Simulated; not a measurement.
A nudged elastic band was laid between two geometries of C4H6O2 (12 atoms, charge 0, multiplicity 1).

Method: RKS PBE0-D4/def2-SVP.

| Quantity | Value |
| --- | --- |
| movable images | 5 |
| climbing image | yes |
| spring | 5.0 eV/Å² |
| optimiser | quadratic models (default) |
| start path | through a guess of the saddle point |
| force threshold | 0.03 eV/Å |
| iteration limit | 60 |
| end points | relaxed |

First end point:

```xyz
12
Properties=species:S:1:pos:R:3
C 0.126 -0.894 1.097
C -0.013 0.158 0.039
C 1.250 0.770 -0.483
O 2.346 0.320 -0.289
C -1.169 0.206 -0.877
O -1.056 1.113 0.182
H 0.767 -1.710 0.734
H -0.858 -1.297 1.373
H 0.601 -0.472 1.994
H 1.077 1.703 -1.080
H -1.063 0.626 -1.887
H -1.932 -0.577 -0.771
```

Last end point:

```xyz
12
Properties=species:S:1:pos:R:3
C 0.149 -0.817 1.037
C -0.189 0.272 0.054
C 0.840 1.140 -0.559
O 2.002 0.553 -0.413
C -1.378 0.145 -0.834
O -1.414 0.959 0.288
H 0.875 -1.519 0.606
H -0.757 -1.365 1.331
H 0.597 -0.384 1.944
H 2.670 1.108 -0.837
H -1.391 0.657 -1.804
H -1.928 -0.805 -0.778
```

(1) What changes between the two ends?

(2) What energy profile does the band end with?

(3) What is the geometry of the highest image?

The band took 14 iterations and about 6 core-minutes.

## Answers

(1) Bonds broken: C3–H10. Bonds formed: O4–H10.

(2) It converged. The highest image is number 4 of 0 to 6, 3.69 eV above the first end and 1.35 eV above the last; the last end lies 2.34 eV above the first. Neighbouring images differ by up to 1.7 eV, so the band resolves the path poorly. A vibrational analysis at the climbing image gives one clearly imaginary mode, 1985i cm⁻¹: a first-order saddle point. The orbitals stay closed-shell, which can raise the energy where a bond breaks towards radicals; this wasn't checked here.

```
image  path coordinate (Å)  energy (eV)  C3–H10 (Å)  O4–H10 (Å)
    0                 0.00         0.00        1.12        2.04
    1                 0.38         0.07        1.12        2.01
    2                 0.76         0.48        1.11        1.88
    3                 1.14         2.03        1.12        1.56
    4                 1.52         3.69        1.25        1.17
    5                 1.97         2.64        1.63        0.97
    6                 2.41         2.34        1.85        0.97
```

(3) 
```xyz
12
Properties=species:S:1:pos:R:3:forces:R:3
C 0.134 -0.844 1.069 0.00 0.00 0.00
C -0.142 0.222 0.048 0.01 -0.01 0.01
C 1.013 0.954 -0.521 0.00 0.00 0.00
O 2.186 0.420 -0.350 0.00 -0.01 0.00
C -1.315 0.165 -0.858 0.00 0.01 0.00
O -1.295 1.027 0.236 0.00 0.00 0.00
H 0.915 -1.526 0.704 0.00 0.00 0.00
H -0.777 -1.417 1.289 0.00 0.00 0.00
H 0.495 -0.390 2.003 0.00 0.00 0.00
H 2.091 1.413 -0.962 0.00 0.01 0.00
H -1.266 0.640 -1.846 0.00 0.00 0.00
H -1.960 -0.720 -0.777 0.00 0.00 0.00
```

Run time: 3.2 min on 2 threads of Arm Neoverse V2, on a shared host, peak memory 0.26 GiB.
